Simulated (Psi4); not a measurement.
**CH3BCl (SMILES C[B]Cl) at UPBE/aug-cc-pVDZ**

What is the vertical ionisation energy of CH3BCl at UPBE/aug-cc-pVDZ? 

Program for the calculation: Psi4 1.11.

1 further run of the same task is left out (set aside as unsound or not needed).

## (1) The structure to begin with

The species is CH3BCl (6 atoms), meant as a doublet with charge 0. As SMILES, `C[B]Cl`. The coordinates come from a PBE0-D4/def2-TZVP relaxation.

Bond lengths: C1–B2 1.544 Å, B2–Cl3 1.727 Å, C1–H4 1.099 Å, C1–H5 1.095 Å, C1–H6 1.091 Å. Angles: C1–B2–Cl3 126.1°, B2–C1–H4 106.5°, B2–C1–H5 113.2°, B2–C1–H6 113.0°, H4–C1–H5 107.2°, H4–C1–H6 106.6°, H5–C1–H6 109.9°.

## (2) Energy and gradient at UPBE/aug-cc-pVDZ

job.in

```
memory 2.2 GB

molecule geom {
  0 2
  C
  B 1 r2
  Cl 2 r3 1 a3
  H 1 r4 2 a4 3 d4
  H 1 r5 4 a5 2 d5
  H 1 r6 5 a6 4 d6

  r2 = 1.543797
  r3 = 1.72746
  a3 = 126.06889
  r4 = 1.099341
  a4 = 106.46066
  d4 = -89.20157
  r5 = 1.094721
  a5 = 107.2451
  d5 = -121.46559
  r6 = 1.091132
  a6 = 109.94783
  d6 = 115.48294
  symmetry c1
  no_reorient
  no_com
}

set globals {
  basis                aug-cc-pVDZ
  reference            uks
  puream               true
  e_convergence        1e-09
  d_convergence        1e-08
  scf_type             pk
  dft_radial_points    99
  dft_spherical_points 590
  maxiter              100
}

e_tot, wfn = gradient("pbe", return_wfn=True)
oeprop(wfn, "LOWDIN_CHARGES", "MULLIKEN_CHARGES", "DIPOLE")
print_variables()
```

Started as:

```bash
$ psi4 job.in job.out -n 1
```

job.out:

```text
[...]
  Running in c1 symmetry.
[...]
  Nuclear repulsion =   76.029339868728272
[...]
  Multiplicity = 2
[...]
  Nalpha       = 16
  Nbeta        = 15
[...]
    Number of basis functions: 100
[...]
   @UKS iter   1:  -524.14730385211055    7.52296e-02   9.48431e-03 DIIS/ADIIS
[...]
   @UKS iter  12:  -524.65162914996813   -4.68390e-11   9.14742e-09 DIIS
[...]
   @S^2 Observed:                7.523592860E-01
[...]
    Orbital Energies [Eh]
    ---------------------
    Alpha Occupied:
       1A   -100.697399     2A     -9.895367     3A     -9.197700
       4A     -7.018864     5A     -7.013968     6A     -7.011869
       7A     -6.579108     8A     -0.784299     9A     -0.655588
      10A     -0.444222    11A     -0.384721    12A     -0.380551
      13A     -0.354338    14A     -0.320074    15A     -0.306904
      16A     -0.163773
    Alpha Virtual:
      17A     -0.090694    18A     -0.017327    19A      0.007220
      20A      0.010529    21A      0.012304    22A      0.031708
      23A      0.043924    24A      0.047522    25A      0.070072
[...]
  @UKS Final Energy:  -524.65162914996813
   => Energetics <=
    Nuclear Repulsion Energy =             76.0293398687282718
    One-Electron Energy =                -871.8328750863936421
    Two-Electron Energy =                 309.6771420984908900
    DFT Exchange-Correlation Energy =     -38.5252360307936499
    Empirical Dispersion Energy =           0.0000000000000000
    VV10 Nonlocal Energy =                  0.0000000000000000
    Total Energy =                       -524.6516291499681302
[...]
  -Total Gradient:
     Atom            X                  Y                   Z
    ------   -----------------  -----------------  -----------------
       1        0.001213395666    -0.000223306119    -0.005243421768
       2       -0.000106014321    -0.008732619602     0.002388585811
       3       -0.000019836746     0.009079169690    -0.007038552946
       4       -0.008138115312    -0.000056040351     0.002536808718
       5        0.003831384328     0.007471869641     0.003740438324
       6        0.003216942949    -0.007530510445     0.003616851374
[...]
 Multipole Moments:
 ------------------------------------------------------------------------------------
     Multipole            Electronic (a.u.)      Nuclear  (a.u.)        Total (a.u.)
 ------------------------------------------------------------------------------------
 L = 1.  Multiply by 2.5417464519 to convert [e a0] to [Debye]
 Dipole X            :         -0.1027916            0.1274951            0.0247035
 Dipole Y            :         -2.0683569            2.0373909           -0.0309660
 Dipole Z            :          6.0003845           -6.5415393           -0.5411549
 Magnitude           :                                                    0.5426028
[...]
  Mulliken Charges: (a.u.)
   Center  Symbol    Alpha    Beta     Spin     Total
       1     C     2.51984  2.51403  0.00580  0.96613
       2     B     2.98668  2.06942  0.91725 -0.05610
       3    CL     8.55961  8.50953  0.05007 -0.06914
       4     H     0.61167  0.61718 -0.00551 -0.22886
       5     H     0.69682  0.64375  0.05307 -0.34057
       6     H     0.62539  0.64608 -0.02069 -0.27147
   Total alpha = 16.00000, Total beta = 15.00000, Total charge = -0.00000
  Lowdin Charges: (a.u.)
   Center  Symbol    Alpha    Beta     Spin     Total
[...]
```

Wall time 43 s (1 thread of AMD EPYC 7R43 (Zen 3), shared host); peak memory 0.99 GiB.

## (3) The singlet cation

calc.py

```python
import psi4

psi4.set_memory('2200 MB')
psi4.set_num_threads(1)
psi4.set_output_file('output.dat', False)

mol = psi4.geometry("""
1 1
C     -0.54783160     0.61453894    -0.59035044
B      0.36906351    -2.00216483     0.31690707
Cl     2.77374001    -2.56190171     2.45248656
H     -2.02862099     1.21263725     0.73831600
H      0.93390265     2.05753380    -0.54745366
H     -1.42107405     0.55822510    -2.45739985
units bohr
symmetry c1
""")

options = {'reference': 'rks', 'puream': True, 'e_convergence': 1e-09, 'd_convergence': 1e-08, 'scf_type': 'pk', 'dft_radial_points': 99, 'dft_spherical_points': 590}
psi4.set_options(options)

e, wfn = psi4.gradient('pbe/aug-cc-pVDZ', return_wfn=True)
print('gradient / Eh bohr^-1')
print(e.np.round(6))
print(f'energy = {wfn.energy():.10f} Eh')
for k, v in sorted(psi4.core.scalar_variables().items()):
    print(f'{k:45s} {v:18.10f}')
```

Started as:

```bash
$ python calc.py
```

output.dat:

```text
[...]
  Running in c1 symmetry.
[...]
  Nuclear repulsion =   76.029351733043185
[...]
  Multiplicity = 1
[...]
  Nalpha       = 15
  Nbeta        = 15
[...]
    Number of basis functions: 100
[...]
   @RKS iter   1:  -523.96498742477831    2.57546e-01   8.58480e-03 DIIS/ADIIS
[...]
   @RKS iter  12:  -524.36030436898841   -1.65983e-11   7.93234e-09 DIIS
[...]
    Orbital Energies [Eh]
    ---------------------
    Doubly Occupied:
       1A   -100.974421     2A    -10.137854     3A     -9.471219
       4A     -7.293808     5A     -7.286235     6A     -7.286023
       7A     -6.911435     8A     -1.045088     9A     -0.891730
      10A     -0.698553    11A     -0.617934    12A     -0.609465
      13A     -0.604907    14A     -0.564002    15A     -0.552486
[...]
  @RKS Final Energy:  -524.36030436898841
   => Energetics <=
    Nuclear Repulsion Energy =             76.0293517330431854
    One-Electron Energy =                -863.7857783630190625
    Two-Electron Energy =                 301.5901143045556410
    DFT Exchange-Correlation Energy =     -38.1939920435682225
    Empirical Dispersion Energy =           0.0000000000000000
    VV10 Nonlocal Energy =                  0.0000000000000000
    Total Energy =                       -524.3603043689884089
[...]
 Multipole Moments:
 ------------------------------------------------------------------------------------
     Multipole            Electronic (a.u.)      Nuclear  (a.u.)        Total (a.u.)
 ------------------------------------------------------------------------------------
 L = 1.  Multiply by 2.5417464519 to convert [e a0] to [Debye]
 Dipole X            :          2.5935277           -3.5303973           -0.9368697
 Dipole Y            :         -4.6143018            4.9722252            0.3579234
 Dipole Z            :          2.3501477           -3.1260542           -0.7759065
 Magnitude           :                                                    1.2680161
[...]
  -Total Gradient:
     Atom            X                  Y                   Z
    ------   -----------------  -----------------  -----------------
       1        0.023648407774     0.032999542519     0.014231515762
       2       -0.057996627938    -0.050514223382    -0.044110596149
       3        0.033677265604     0.020124664645     0.027341593996
       4        0.008921442550    -0.000741740775    -0.006511570083
       5       -0.014612524736     0.002289792625    -0.001236009752
       6        0.006357694781    -0.004162357646     0.010278505072
[...]
```

Standard output:

```text
gradient / Eh bohr^-1
[[ 0.023648  0.033     0.014232]
 [-0.057997 -0.050514 -0.044111]
 [ 0.033677  0.020125  0.027342]
 [ 0.008921 -0.000742 -0.006512]
 [-0.014613  0.00229  -0.001236]
 [ 0.006358 -0.004162  0.010279]]
energy = -524.3603043690 Eh
CURRENT ENERGY                                   -524.3603043690
CURRENT REFERENCE ENERGY                         -524.3603043690
DD SOLVATION ENERGY                                 0.0000000000
DFT FUNCTIONAL TOTAL ENERGY                      -524.3603043690
DFT TOTAL ENERGY                                 -524.3603043690
DFT VV10 ENERGY                                     0.0000000000
DFT XC ENERGY                                     -38.1939920436
GRID ELECTRONS ALPHA                               14.9999998583
GRID ELECTRONS BETA                                14.9999998583
GRID ELECTRONS TOTAL                               29.9999997166
NUCLEAR REPULSION ENERGY                           76.0293517330
ONE-ELECTRON ENERGY                              -863.7857783630
PCM POLARIZATION ENERGY                             0.0000000000
PE ENERGY                                           0.0000000000
SCF ITERATION ENERGY                             -524.3603043690
SCF ITERATIONS                                     12.0000000000
SCF TOTAL ENERGY                                 -524.3603043690
TWO-ELECTRON ENERGY                               301.5901143046
XC GRID RADIAL POINTS                              99.0000000000
XC GRID SPHERICAL POINTS                          590.0000000000
XC GRID TOTAL POINTS                           337719.0000000000
```

Wall time 33 s (1 thread of AMD EPYC 7R43 (Zen 3), shared host); peak memory 0.98 GiB.

## (4) Summary of results

Level: UPBE/aug-cc-pVDZ.

```
                                          quantity          value
                      doublet CH3BCl: total energy  -524.65163 Eh
                     doublet CH3BCl: dipole moment         1.38 D
doublet CH3BCl: HOMO energy (highest over α and β)       -4.46 eV
 doublet CH3BCl: LUMO energy (lowest over α and β)       -2.47 eV
                              doublet CH3BCl: ⟨S²⟩          0.752
          doublet CH3BCl: largest force on an atom     0.591 eV/Å
                      singlet cation: total energy  -524.36030 Eh
                       singlet cation: HOMO energy      -15.03 eV
                       singlet cation: LUMO energy      -11.19 eV
                     singlet cation: HOMO–LUMO gap        3.85 eV
          singlet cation: largest force on an atom     4.559 eV/Å
vertical ionisation energy (to the singlet cation)       7.927 eV
```

What this shows: Removing an electron at fixed nuclei costs 7.93 eV (765 kJ/mol). The largest force (doublet CH3BCl) is 0.59 eV/Å: the shape isn't a stationary point for this species at this level. Only the singlet of the ionised species was computed; a triplet could lie lower.
